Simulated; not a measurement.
Program: an electronic-structure code.

The input (input.yaml):

```yaml
crystal:
  periodic: [false, false, false]
  atoms:
    - { symbol: Si, position_ang: [0.02303, 0.014892, -0.091195] }
    - { symbol: O, position_ang: [-0.188812, -0.311998, 1.536366] }
    - { symbol: Si, position_ang: [-1.368021, -0.468093, 2.713411] }
    - { symbol: H, position_ang: [-2.365326, -1.529085, 2.325335] }
    - { symbol: H, position_ang: [-0.692587, -0.859576, 3.994932] }
    - { symbol: H, position_ang: [-2.097849, 0.83552, 2.905719] }
    - { symbol: H, position_ang: [1.490891, -0.062054, -0.391367] }
    - { symbol: H, position_ang: [-0.487838, 1.392332, -0.424879] }
    - { symbol: H, position_ang: [-0.715088, -0.992639, -0.933922] }
basis:
  gaussian: { orbitals: def2-SVP }
hamiltonian:
  xc: pbe
  dispersion: d4
md:
  timestep: 0.25
  n_steps: 25
  ensemble: nve
  temperature: 1000.0
  initial_velocities: maxwell_boltzmann
  seed: 751411
  friction: 0.01
```

Command:

```bash
$ dft run input.yaml --threads 1 --pin off --max-ram 2048MiB --backend cpu --events-out ev --progress --plain --runs-dir out
```

Q: Does this input run?

A: The program refused the input.

```
Error: invalid value for `md.friction`: only applies to ensemble: nvt_langevin or npt_langevin — drop it or switch ensemble
```

Timing: the PBE-D4/def2-SVP dynamics run behind this (9 atoms in its input) lasted 0.03 s of wall time on one thread of Arm Neoverse N1. The host was shared, so the time is rough. The program was a development build.
